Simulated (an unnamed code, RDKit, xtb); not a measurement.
**C4H9NS: which of the isomers drawn lies lowest?**

A sample of isomers of C4H9NS is drawn. Aim: find which of them has the lowest free energy at 298.15 K, then its properties. The sample is small against all isomers, and the most stable one of this formula need not be in it.

The funnel: GFN2-xTB relaxations, single points with a density functional, relaxations at B3LYP/def2-SVP, harmonic vibrations (at GFN2-xTB), and a last energy at a higher level. All values are calculated.

## (1) Drawing up candidates

Isomers were taken from a list of plausible structures; this is a sample, not all of them. That gives 5 candidates.

| label | SMILES | spin |
| --- | --- | --- |
| c154 | C/C=C(/S)NC | singlet |
| c186 | CC/C(S)=N/C | singlet |
| c228 | CCC(=S)NC | singlet |
| c288 | CC/C(S)=N\C | singlet |
| c737 | C/C=C(\S)NC | singlet |

Candidates are built by distance geometry, with a force field where one applies, in up to four conformers (letters a to d).

## (2) First filter: tight binding

All 15 starts are relaxed the same way. One of them, c737a (taken from a list of tautomers, embedded by distance geometry and MMFF94), in full:

Contents of start.xyz:

```xyz
15
c737a
C      0.430537    -0.300529     2.127193
C      0.382910    -0.291806     0.629815
C     -0.005611     0.657640    -0.288566
C     -0.190646    -0.844767    -2.297700
N     -0.052759     0.456077    -1.595938
S     -0.486171     2.232659     0.281774
H      1.441550    -0.260867     2.466383
H     -0.048381     0.556584     2.555287
H     -0.053973    -1.156259     2.513286
H      0.697420    -1.298041     0.204744
H      0.364857     2.346282     1.375849
H     -0.579357     1.190240    -2.082920
H     -1.107529    -1.369739    -1.938991
H      0.668926    -1.536373    -2.082336
H     -0.252780    -0.696694    -3.395286
```

Launch:

```sh
xtb start.xyz --gfn 2 --opt
```

Log (excerpt; [...] marks lines left out):

```text
* xtb version 6.7.1
[...]
          :  # basis functions                  39          :
[...]
          :  # electrons                        36          :
[...]
          :  Hamiltonian                  GFN2-xTB          :
[...]
          :  net charge                          0          :
          :  unpaired electrons                  0          :
[...]
   *** convergence criteria satisfied after 11 iterations ***
[...]
   *** GEOMETRY OPTIMIZATION CONVERGED AFTER 19 ITERATIONS ***
[...]
   *** convergence criteria satisfied after 3 iterations ***
[...]
         ::                     SUMMARY                     ::
         :::::::::::::::::::::::::::::::::::::::::::::::::::::
         :: total energy             -19.289911861858 Eh    ::
         :: gradient norm              0.000623753500 Eh/a0 ::
         :: HOMO-LUMO gap              3.966807776868 eV    ::
         ::.................................................::
         :: SCC energy               -19.541758501784 Eh    ::
         :: -> isotropic ES            0.011497804398 Eh    ::
         :: -> anisotropic ES          0.004077710968 Eh    ::
         :: -> anisotropic XC          0.012379903749 Eh    ::
         :: -> dispersion             -0.009877329685 Eh    ::
         :: repulsion energy           0.251846639926 Eh    ::
         :: add. restraining           0.000000000000 Eh    ::
         :: total charge              -0.000000000000 e     ::
         :::::::::::::::::::::::::::::::::::::::::::::::::::::
[...]
        18        2.0000           -0.3462006              -9.4206 (HOMO)
        19                         -0.2004231              -5.4538 (LUMO)
[...]
     #   Z          covCN         q      C6AA      α(0)
     1   6          3.754    -0.094    22.355     6.742
     2   6          2.928    -0.094    30.354     9.035
     3   6          2.873     0.097    25.853     8.335
     4   6          3.689    -0.034    21.372     6.617
     5   7          2.746    -0.196    25.248     7.463
     6  16          1.999    -0.285   153.369    20.844
     7   1          0.924     0.031     2.575     2.509
     8   1          0.925     0.040     2.449     2.447
     9   1          0.925     0.037     2.486     2.465
    10   1          0.926     0.030     2.588     2.516
    11   1          0.923     0.173     1.246     1.745
    12   1          0.860     0.163     1.317     1.798
    13   1          0.924     0.032     2.555     2.500
    14   1          0.924     0.051     2.309     2.376
[...]
     #   Z sym  total        # sym  WBO       # sym  WBO       # sym  WBO
 ---------------------------------------------------------------------------
     1   6      3.998 --     2      1.034     9      0.984     8      0.978
                             7      0.968
     2   6      3.966 --     3      1.746     1      1.034    10      0.955
                             5      0.135
     3   6      3.940 --     2      1.746     5      1.130     6      0.996
     4   6      3.980 --     5      1.014    15      0.984    14      0.979
                            13      0.975
     5   7      3.287 --     3      1.130     4      1.014    12      0.944
                             2      0.135
     6  16      2.098 --     3      0.996    11      0.951
     7   1      0.999 --     1      0.968
     8   1      0.998 --     1      0.978
     9   1      0.999 --     1      0.984
[...]
molecular dipole:
                 x           y           z       tot (Debye)
 q only:        0.166      -0.402      -0.260
   full:        0.137      -0.622      -0.211       1.705
molecular quadrupole (traceless):
[...]
          | TOTAL ENERGY              -19.289911861858 Eh   |
          | GRADIENT NORM               0.000623753500 Eh/α |
          | HOMO-LUMO GAP               3.966807776868 eV   |
           -------------------------------------------------
[...]
```

## (3) What the search left

15 of the 15 relaxations converged. 15 distinct structures remain:

```csv
label,start,SMILES after,spin,energy (kcal/mol)
c228b,drawn,CCC(=S)NC,singlet,0.0
c228c,drawn,CCC(=S)NC,singlet,0.5
c228a,drawn,CCC(=S)NC,singlet,0.7
c186a,drawn,CC/C(S)=N/C,singlet,4.8
c186c,drawn,CC/C(S)=N/C,singlet,5.4
c186b,drawn,CC/C(S)=N/C,singlet,5.7
c288a,drawn,CC/C(S)=N\C,singlet,11.5
c737a,drawn,C/C=C(\S)NC,singlet,17.8
c154b,drawn,C/C=C(/S)NC,singlet,17.8
c737c,drawn,C/C=C(\S)NC,singlet,18.0
c737b,drawn,C/C=C(\S)NC,singlet,18.1
c737d,drawn,C/C=C(\S)NC,singlet,18.4
c154a,drawn,C/C=C(/S)NC,singlet,18.4
c154c,drawn,C/C=C(/S)NC,singlet,18.5
c154d,drawn,C/C=C(/S)NC,singlet,19.6
```

## (4) Screening with a density functional

A choice of the minima (the low ones first, few conformers of a pattern, up to a cap) and the lowest that fell apart get a single point at r2SCAN-D4/def2-SVP on the tight-binding geometry, and one at HF/STO-3G for comparison. Some singlets are also tried as triplets at the same geometry (label ending in t). Within 40 kcal/mol but not screened, among others: c228a, c186b, c737b, c737d, c154c, c154d. The first, c228b:

Contents of input.yaml:

```yaml
crystal:
  periodic: [false, false, false]
  atoms:
    - symbol: C
      position_ang: [-0.055382, -2.200486, 0.390496]
    - symbol: C
      position_ang: [-0.749825, -1.742378, -0.894158]
    - symbol: C
      position_ang: [-1.909484, -0.842969, -0.575171]
    - symbol: C
      position_ang: [-2.610507, 1.381664, 0.129466]
    - symbol: "N"
      position_ang: [-1.607016, 0.418166, -0.242902]
    - symbol: S
      position_ang: [-3.459752, -1.382433, -0.586140]
    - symbol: H
      position_ang: [0.761175, -2.877585, 0.153312]
    - symbol: H
      position_ang: [0.346183, -1.352545, 0.942069]
    - symbol: H
      position_ang: [-0.763943, -2.722150, 1.029406]
    - symbol: H
      position_ang: [-1.124791, -2.613235, -1.431539]
    - symbol: H
      position_ang: [-0.035246, -1.217040, -1.534780]
    - symbol: H
      position_ang: [-0.641764, 0.710315, -0.257837]
    - symbol: H
      position_ang: [-2.137529, 2.333176, 0.354682]
    - symbol: H
      position_ang: [-3.328216, 1.509072, -0.684697]
    - symbol: H
      position_ang: [-3.163810, 1.027500, 1.002713]
basis:
  gaussian: {orbitals: def2-SVP}
hamiltonian: {xc: {name: r2SCAN}, dispersion: d4}
scf: {lower_state_search: "off"}
output: {orbitals: {seedname: orbitals}}
```

Launch:

```sh
dft run input.yaml --threads 2 --pin off --max-ram 5220MiB --events-out events.jsonl --progress --plain --runs-dir runs
```

Log (excerpt; [...] marks lines left out):

```text
Warning: RAYON_NUM_THREADS=2 ignored (pool sized by the plan → 2); use --threads N
Functional definition: r2SCAN
  name "r2SCAN"
[...]
1531 factors; their error is unknown
[...]
mean field -16608.60722205 eV, -610.3550576920 hartree, gradient 7.2e-6 eV, S^2 0.000000; 0 other end points of the search recorded, 0 dependent functions left out
reference -16608.60723277 eV, -610.3550580861 hartree; 28, 28 occupied and 105, 105 virtual orbitals, 1531 factors
Total energy: -16608.69799273 eV, -610.3583934530 hartree
Checks for a lower state left out: stability, starts, cluster_reference, orbital_swaps, neighbouring_geometries, increment
```

It took 3.3 s on 2 threads of Arm Neoverse V1, shared host; peak memory 0.17 GiB.

Relative energies in kcal/mol, each column from its lowest structure that stays in one piece:

| label | SMILES | spin | GFN2-xTB | HF/STO-3G | r2SCAN-D4/def2-SVP |
| --- | --- | --- | --- | --- | --- |
| c228b | CCC(=S)NC | singlet | 0.0 | 4.0 | 0.0 |
| c228c | CCC(=S)NC | singlet | 0.5 | 5.9 | 1.9 |
| c186c | CC/C(S)=N/C | singlet | 5.4 | 0.0 | 12.8 |
| c186a | CC/C(S)=N/C | singlet | 4.8 | 0.3 | 14.0 |
| c288a | CC/C(S)=N\C | singlet | 11.5 | 2.0 | 19.4 |
| c737c | C/C=C(\S)NC | singlet | 18.0 | 13.7 | 21.5 |
| c154a | C/C=C(/S)NC | singlet | 18.4 | 12.7 | 22.7 |
| c737a | C/C=C(\S)NC | singlet | 17.8 | 13.9 | 22.9 |
| c154b | C/C=C(/S)NC | singlet | 17.8 | 13.3 | 24.5 |
| c228bt | CCC(=S)NC | triplet | – | – | 76.5 |
| c186ct | CC/C(S)=N/C | triplet | – | – | 117.6 |

## (5) Refinement at B3LYP/def2-SVP

5 candidates are relaxed at B3LYP/def2-SVP (chosen among the lowest in one piece, one conformer a pattern). The first, c228b:

Contents of input.yaml:

```yaml
basis:
  gaussian:
    orbitals: def2-SVP
crystal:
  periodic: [false, false, false]
  atoms:
    - {symbol: C, position_ang: [-0.055382, -2.200486, 0.390496]}
    - {symbol: C, position_ang: [-0.749825, -1.742378, -0.894158]}
    - {symbol: C, position_ang: [-1.909484, -0.842969, -0.575171]}
    - {symbol: C, position_ang: [-2.610507, 1.381664, 0.129466]}
    - {symbol: N, position_ang: [-1.607016, 0.418166, -0.242902]}
    - {symbol: S, position_ang: [-3.459752, -1.382433, -0.586140]}
    - {symbol: H, position_ang: [0.761175, -2.877585, 0.153312]}
    - {symbol: H, position_ang: [0.346183, -1.352545, 0.942069]}
    - {symbol: H, position_ang: [-0.763943, -2.722150, 1.029406]}
    - {symbol: H, position_ang: [-1.124791, -2.613235, -1.431539]}
    - {symbol: H, position_ang: [-0.035246, -1.217040, -1.534780]}
    - {symbol: H, position_ang: [-0.641764, 0.710315, -0.257837]}
    - {symbol: H, position_ang: [-2.137529, 2.333176, 0.354682]}
    - {symbol: H, position_ang: [-3.328216, 1.509072, -0.684697]}
    - {symbol: H, position_ang: [-3.163810, 1.027500, 1.002713]}
hamiltonian:
  xc: {name: B3LYP}
scf:
  lower_state_search: off
relax:
  f_tol: 0.006
```

Launch:

```sh
dft run input.yaml --threads 2 --pin off --max-ram 5220MiB --events-out events.jsonl --progress --plain --runs-dir runs
```

Log:

```text
Warning: RAYON_NUM_THREADS=2 ignored (pool sized by the plan → 2); use --threads N
The last accepted step is kept in runs//last_step.txt (removed where the run ends without a failure and the disk answers)
Functional definition: B3LYP
  name "B3LYP"
  parameter a0 = 0.2
  parameter ax = 0.72
  parameter ac = 0.81
  exchange = (1 - a0 - ax)*slater_x + ax*b88_x + a0*exact_x
  correlation = (1 - ac)*vwn_rpa_c + ac*lyp_c
these checks for a lower state are left out or cut short: stability, starts, cluster_reference, orbital_swaps, neighbouring_geometries, increment
1501 factors; integrals over basis functions are off by at most 3.2e-4 eV
mean field evaluation 1: about -16603.7332 eV, gradient 6.2e1 eV
mean field evaluation 2: about -16595.6050 eV, gradient 8.3e1 eV
mean field evaluation 4: about -16613.2446 eV, gradient 5.0e0 eV
mean field evaluation 8: about -16613.3420 eV, gradient 6.6e-1 eV
mean field evaluation 16: about -16613.3430 eV, gradient 3.7e-5 eV
mean field -16613.34301054 eV, -610.5290947089 hartree, gradient 7.4e-6 eV, S^2 0.000000; 0 other end points of the search recorded, 0 dependent functions left out
the calculation of the forces begins
reference -16613.34326134 eV, -610.5291039256 hartree; 28, 28 occupied and 105, 105 virtual orbitals, 1501 factors
relax step   1: F+E_penalty+E_count = -16613.34301054 eV  Δ(F+E_penalty+E_count) = +0.000e0 eV  max|allowed force component| = 8.584e-1 eV/Å  Δτ_max = 0.0000 Å  (16 SCF iters, accepted)
these checks for a lower state are left out or cut short: stability, starts, cluster_reference, orbital_swaps, neighbouring_geometries, increment
1501 factors; integrals over basis functions are off by at most 3.4e-4 eV
mean field -16613.40053143 eV, -610.5312085629 hartree, gradient 2.8e-6 eV, S^2 0.000000; 0 other end points of the search recorded, 0 dependent functions left out
the calculation of the forces begins
reference -16613.40078407 eV, -610.5312178471 hartree; 28, 28 occupied and 105, 105 virtual orbitals, 1501 factors
relax step   2: F+E_penalty+E_count = -16613.40053143 eV  Δ(F+E_penalty+E_count) = -5.752e-2 eV  max|allowed force component| = 2.872e-1 eV/Å  Δτ_max = 0.0536 Å  (20 SCF iters, accepted)
these checks for a lower state are left out or cut short: stability, starts, cluster_reference, orbital_swaps, neighbouring_geometries, increment
1501 factors; integrals over basis functions are off by at most 3.4e-4 eV
mean field evaluation 32: about -16613.4047 eV, gradient 2.7e-6 eV
mean field -16613.40474299 eV, -610.5313633346 hartree, gradient 2.7e-6 eV, S^2 0.000000; 0 other end points of the search recorded, 0 dependent functions left out
the calculation of the forces begins
reference -16613.40499655 eV, -610.5313726529 hartree; 28, 28 occupied and 105, 105 virtual orbitals, 1501 factors
relax step   3: F+E_penalty+E_count = -16613.40474299 eV  Δ(F+E_penalty+E_count) = -4.212e-3 eV  max|allowed force component| = 2.318e-1 eV/Å  Δτ_max = 0.0501 Å  (20 SCF iters, accepted)
[... from here on, the SCF cycles and remarks between the steps are left out ...]
relax step   4: F+E_penalty+E_count = -16613.40787941 eV  Δ(F+E_penalty+E_count) = -3.136e-3 eV  max|allowed force component| = 4.074e-2 eV/Å  Δτ_max = 0.0232 Å  (20 SCF iters, accepted)
relax step   5: F+E_penalty+E_count = -16613.40874434 eV  Δ(F+E_penalty+E_count) = -8.649e-4 eV  max|allowed force component| = 3.836e-2 eV/Å  Δτ_max = 0.0164 Å  (14 SCF iters, accepted)
relax step   6: F+E_penalty+E_count = -16613.41374362 eV  Δ(F+E_penalty+E_count) = -4.999e-3 eV  max|allowed force component| = 1.294e-1 eV/Å  Δτ_max = 0.1386 Å  (19 SCF iters, accepted)
relax step   7: F+E_penalty+E_count = -16613.41148154 eV  Δ(F+E_penalty+E_count) = +2.262e-3 eV  max|allowed force component| = 4.217e-1 eV/Å  Δτ_max = 0.1959 Å  (19 SCF iters, rejected (line search))
relax step   8: F+E_penalty+E_count = -16613.41138937 eV  Δ(F+E_penalty+E_count) = +2.354e-3 eV  max|allowed force component| = 4.369e-1 eV/Å  Δτ_max = 0.0980 Å  (21 SCF iters, rejected (line search))
relax step   9: F+E_penalty+E_count = -16613.41638197 eV  Δ(F+E_penalty+E_count) = -2.638e-3 eV  max|allowed force component| = 2.533e-2 eV/Å  Δτ_max = 0.0478 Å  (20 SCF iters, accepted)
relax step  10: F+E_penalty+E_count = -16613.41942862 eV  Δ(F+E_penalty+E_count) = -3.047e-3 eV  max|allowed force component| = 4.594e-2 eV/Å  Δτ_max = 0.0961 Å  (21 SCF iters, accepted)
relax step  11: F+E_penalty+E_count = -16613.42004790 eV  Δ(F+E_penalty+E_count) = -6.193e-4 eV  max|allowed force component| = 1.631e-1 eV/Å  Δτ_max = 0.1466 Å  (19 SCF iters, accepted)
relax step  12: F+E_penalty+E_count = -16613.42187286 eV  Δ(F+E_penalty+E_count) = -1.825e-3 eV  max|allowed force component| = 1.357e-1 eV/Å  Δτ_max = 0.0267 Å  (20 SCF iters, accepted)
relax step  13: F+E_penalty+E_count = -16613.42263371 eV  Δ(F+E_penalty+E_count) = -7.608e-4 eV  max|allowed force component| = 1.136e-1 eV/Å  Δτ_max = 0.0195 Å  (20 SCF iters, accepted)
relax step  14: F+E_penalty+E_count = -16613.42438166 eV  Δ(F+E_penalty+E_count) = -1.748e-3 eV  max|allowed force component| = 7.567e-2 eV/Å  Δτ_max = 0.0432 Å  (20 SCF iters, accepted)
relax step  15: F+E_penalty+E_count = -16613.42539132 eV  Δ(F+E_penalty+E_count) = -1.010e-3 eV  max|allowed force component| = 8.974e-2 eV/Å  Δτ_max = 0.0771 Å  (20 SCF iters, accepted)
relax step  16: F+E_penalty+E_count = -16613.42624890 eV  Δ(F+E_penalty+E_count) = -8.576e-4 eV  max|allowed force component| = 7.182e-2 eV/Å  Δτ_max = 0.0332 Å  (19 SCF iters, accepted)
relax step  17: F+E_penalty+E_count = -16613.42784627 eV  Δ(F+E_penalty+E_count) = -1.597e-3 eV  max|allowed force component| = 3.147e-2 eV/Å  Δτ_max = 0.0863 Å  (20 SCF iters, accepted)
relax step  18: F+E_penalty+E_count = -16613.42834686 eV  Δ(F+E_penalty+E_count) = -5.006e-4 eV  max|allowed force component| = 6.779e-2 eV/Å  Δτ_max = 0.1027 Å  (21 SCF iters, accepted)
relax step  19: F+E_penalty+E_count = -16613.42777448 eV  Δ(F+E_penalty+E_count) = +5.724e-4 eV  max|allowed force component| = 1.635e-1 eV/Å  Δτ_max = 0.0177 Å  (20 SCF iters, rejected (line search))
relax step  20: F+E_penalty+E_count = -16613.42905067 eV  Δ(F+E_penalty+E_count) = -7.038e-4 eV  max|allowed force component| = 2.058e-2 eV/Å  Δτ_max = 0.0088 Å  (15 SCF iters, accepted)
relax step  21: F+E_penalty+E_count = -16613.42918225 eV  Δ(F+E_penalty+E_count) = -1.316e-4 eV  max|allowed force component| = 8.702e-3 eV/Å  Δτ_max = 0.0132 Å  (15 SCF iters, accepted)
relax step  22: F+E_penalty+E_count = -16613.42935871 eV  Δ(F+E_penalty+E_count) = -1.765e-4 eV  max|allowed force component| = 1.393e-2 eV/Å  Δτ_max = 0.0369 Å  (19 SCF iters, accepted)
relax step  23: F+E_penalty+E_count = -16613.42940967 eV  Δ(F+E_penalty+E_count) = -5.096e-5 eV  max|allowed force component| = 2.366e-2 eV/Å  Δτ_max = 0.0683 Å  (20 SCF iters, accepted)
relax step  24: F+E_penalty+E_count = -16613.42948822 eV  Δ(F+E_penalty+E_count) = -7.856e-5 eV  max|allowed force component| = 6.496e-3 eV/Å  Δτ_max = 0.0208 Å  (20 SCF iters, accepted)
relax step  25: F+E_penalty+E_count = -16613.42949171 eV  Δ(F+E_penalty+E_count) = -3.482e-6 eV  max|allowed force component| = 1.787e-2 eV/Å  Δτ_max = 0.0136 Å  (14 SCF iters, accepted)
relax step  26: F+E_penalty+E_count = -16613.42950109 eV  Δ(F+E_penalty+E_count) = -9.387e-6 eV  max|allowed force component| = 6.216e-3 eV/Å  Δτ_max = 0.0099 Å  (15 SCF iters, accepted)
these checks for a lower state are left out or cut short: stability, starts, cluster_reference, orbital_swaps, neighbouring_geometries, increment
1501 factors; integrals over basis functions are off by at most 3.4e-4 eV
mean field evaluation 192: about -16613.4295 eV, gradient 2.8e-4 eV
mean field -16613.42950777 eV, -610.5322734236 hartree, gradient 1.8e-6 eV, S^2 0.000000; 0 other end points of the search recorded, 0 dependent functions left out
the calculation of the forces begins
reference -16613.42976514 eV, -610.5322828818 hartree; 28, 28 occupied and 105, 105 virtual orbitals, 1501 factors
relax step  27: F+E_penalty+E_count = -16613.42950777 eV  Δ(F+E_penalty+E_count) = -6.678e-6 eV  max|allowed force component| = 1.415e-3 eV/Å  Δτ_max = 0.0057 Å  (14 SCF iters, accepted)
Total energy: -16613.42976514 eV, -610.5322828818 hartree
Atom 0 at    -0.099800    -2.583601     0.332154 Å, force    -0.000423     0.000375    -0.000208 eV/Å
Atom 1 at    -0.581082    -1.558300    -0.697098 Å, force     0.000567    -0.000468     0.000361 eV/Å
Atom 2 at    -1.806494    -0.766343    -0.261341 Å, force     0.000250    -0.000230     0.000126 eV/Å
Atom 3 at    -2.731422     1.517069    -0.055385 Å, force     0.000193     0.000070     0.000412 eV/Å
Atom 4 at    -1.684070     0.570316    -0.380494 Å, force     0.000874     0.000491    -0.000593 eV/Å
Atom 5 at    -3.195074    -1.495974     0.291043 Å, force     0.000244     0.000169    -0.000133 eV/Å
Atom 6 at     0.747310    -3.163456    -0.066719 Å, force     0.000021    -0.000053     0.000138 eV/Å
Atom 7 at     0.228023    -2.092212     1.262255 Å, force    -0.000091    -0.000162    -0.000545 eV/Å
Atom 8 at    -0.916297    -3.275002     0.584918 Å, force     0.000283     0.000181    -0.000212 eV/Å
Atom 9 at    -0.852335    -2.081033    -1.630656 Å, force    -0.000090     0.000071     0.000521 eV/Å
Atom 10 at     0.240707    -0.864948    -0.954889 Å, force    -0.000276    -0.000198     0.000200 eV/Å
Atom 11 at    -0.802397     0.936788    -0.722386 Å, force    -0.001415    -0.000339     0.000289 eV/Å
Atom 12 at    -2.365951     2.534719    -0.252338 Å, force    -0.000085    -0.000191     0.000245 eV/Å
Atom 13 at    -3.634538     1.323812    -0.656985 Å, force    -0.000067     0.000233    -0.000043 eV/Å
Atom 14 at    -3.026488     1.427239     1.002840 Å, force     0.000016     0.000054    -0.000559 eV/Å
Dipole moment:     0.593478     0.607272    -0.264548 e Å
Checks for a lower state left out: stability, starts, cluster_reference, orbital_swaps, neighbouring_geometries, increment
```

Wall time 1.7 min (2 threads of Arm Neoverse V1, shared host); peak memory 0.32 GiB.

Energy change by step (eV): 0.0000, -0.0575, -0.0617, -0.0649, -0.0657, -0.0707, -0.0685, -0.0684, -0.0734, -0.0764, -0.0770, -0.0789, -0.0796, -0.0814, -0.0824, -0.0832, -0.0848, -0.0853, -0.0848, -0.0860, -0.0862, -0.0863, -0.0864, -0.0865, -0.0865, -0.0865, -0.0865.

After the run. Bond lengths: C1–C2 1.530 Å, C2–C3 1.523 Å, C3–N5 1.348 Å, C4–N5 1.449 Å, C3–S6 1.663 Å, C1–H7 1.101 Å, C1–H8 1.102 Å, C1–H9 1.099 Å, C2–H10 1.104 Å, C2–H11 1.106 Å, N5–H12 1.014 Å, C4–H13 1.099 Å, C4–H14 1.102 Å, C4–H15 1.102 Å. Some angles: C1–C2–C3 114.1°, C2–C3–N5 114.7°, C2–C3–S6 122.6°, N5–C3–S6 122.7°, C3–N5–C4 124.2°, C1–C2–H10 109.2°, C1–C2–H11 110.1°, C3–C2–H10 106.9°, C3–C2–H11 109.8°, C2–C1–H7 110.6°.

(Part 1 of 2 ends here.)
